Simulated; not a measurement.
Input file:

```yaml
crystal:
  periodic: [false, false, false]
  atoms:
    - {symbol: Al, position_ang: [0.050000, 0.232405, -1.980901]}
    - {symbol: Al, position_ang: [0.000000, 0.232405, -1.980901]}
    - {symbol: H, position_ang: [0.000000, 1.731862, 3.455729]}
    - {symbol: H, position_ang: [0.000000, -1.731862, -3.455729]}
basis:
  gaussian: {orbitals: STO-3G}
correlation: {method: fic_mrcisd_q_relaxed, electrons: all, active_space: {window: {electrons: 4, orbitals: 6}}}
```

```sh
$ dft run in.yaml --threads 1 --pin off --events-out ev --progress --plain --max-ram 2393MiB
```

Task: What does the program do with this input?

Result: Converged. The input was made wrong on purpose (atoms on top of each other), so the run isn't a sound calculation of what was asked.
```
214 factors; integrals over basis functions are off by at most 1.2e-5 eV
mean field evaluation 1: about 24239.3274 eV, gradient 5.9e2 eV
mean field evaluation 2: about 24238.0040 eV, gradient 5.9e2 eV
mean field evaluation 4: about 23911.5395 eV, gradient 1.3e1 eV
mean field evaluation 8: about 23905.1496 eV, gradient 1.8e1 eV
mean field evaluation 16: about 23989.4020 eV, gradient 2.8e2 eV
mean field evaluation 32: about 24025.7143 eV, gradient 3.0e2 eV
mean field evaluation 64: about 23907.5905 eV, gradient 3.3e1 eV
a density is far from that of the atoms, so the factors are made again for it
232 factors; integrals over basis functions are off by at most 6.3e-6 eV
mean field evaluation 96: about 23949.2287 eV, gradient 3.2e1 eV
mean field evaluation 128: about 24007.8093 eV, gradient 5.4e1 eV
mean field 23902.27993413 eV, 878.3925860319 hartree, gradient 3.3e-6 eV, S^2 0.000000; 5 other end points of the search recorded, 0 dependent functions left out; unrestricted orbitals would lower it
reference 23902.27993413 eV, 878.3925860319 hartree; 14, 14 occupied and 6, 6 virtual orbitals, 232 factors
state 23891.93642000 eV, 878.0124688987 hartree
contracted CI cycle   1: correlation -0.00000000 eV, -0.0000000000 hartree, residual 4.61e1 eV
contracted CI cycle   2: correlation -1.27524003 eV, -0.0468642067 hartree, residual 1.60e0 eV
contracted CI cycle   3: correlation -1.29826079 eV, -0.0477102041 hartree, residual 7.84e-1 eV
contracted CI cycle   4: correlation -1.29912127 eV, -0.0477418261 hartree, residual 1.38e-1 eV
contracted CI cycle   5: correlation -1.29915264 eV, -0.0477429788 hartree, residual 1.51e-2 eV
contracted CI cycle   6: correlation -1.29915398 eV, -0.0477430280 hartree, residual 5.70e-3 eV
contracted CI cycle   7: correlation -1.29915406 eV, -0.0477430312 hartree, residual 1.92e-3 eV
state 23891.93642000 eV, 878.0124688987 hartree; corrected 23890.61932318 eV, 877.9640664836 hartree
Total energy: 23890.61932318 eV, 877.9640664836 hartree
```

The run behind this (4 atoms in its input) took 0.93 s (wall time) on one thread of Arm Neoverse V1. The host was shared, and the program was a development build.
